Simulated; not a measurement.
# Match the barriers

Saddle point of C$_{2}$H$_{5}$FO, closed shell (C₂H₄O (CC=O) + HF → C₂H₄O (C=CO) + HF; bonds formed: H1–F7, O5–H6; bonds broken: H1–C2, H6–F7), PBE0-D4/def2-TZVP structure:

H1  (-0.790, 0.578, 0.526)
C2  (0.539, 0.518, 0.484)
C3  (0.565, -0.713, -0.184)
H4  (1.262, -1.513, 0.075)
O5  (-0.307, -1.029, -1.059)
H6  (-1.118, -0.345, -0.887)
F7  (-1.857, 0.480, -0.117)
H8  (0.493, 1.394, -0.164)
H9  (1.213, 0.629, 1.325)
(Å)

Computed with an electronic-structure code (basis: def2-TZVPP, with def2-QZVPP for the basis limit); correlated methods freeze the cores. B3LYP uses VWN-RPA correlation. Extrapolation: Hartree–Fock as exp(−7.88 √X), correlation as X^−2.97. Four methods, as single points on the PBE0-D4 structures, gave these electronic barriers from the start structure: 28.93, 36.63, 41.24, 56.43 kcal/mol.

(1) The methods were, in alphabetical order, B3LYP-D4, CCSD(T), HF, PBE-D4. Which gave which? (Judge from chemistry; the calculation decides.)

No T1 diagnostic of these runs exceeds 0.019.

Answers

(1) The calculation gives: PBE-D4 28.93; B3LYP-D4 36.63; CCSD(T) 41.24; HF 56.43 kcal/mol. For comparison, CCSD(T) at an estimated basis limit (MP2 extrapolated from triple and quadruple zeta, plus CCSD(T) − MP2 in triple zeta) gives 41.01 kcal/mol.

For scale, one of the runs: CCSD(T)/def2-TZVPP, 194 basis functions, launched by `dft run in.yaml --threads 4 --pin off --events-out ev --progress --plain --max-ram 9574MiB`. The run took 41 s on 4 CPU threads of a Oxide Virtual Turin-like (shared host), with 2.4 GiB of host memory at its peak.
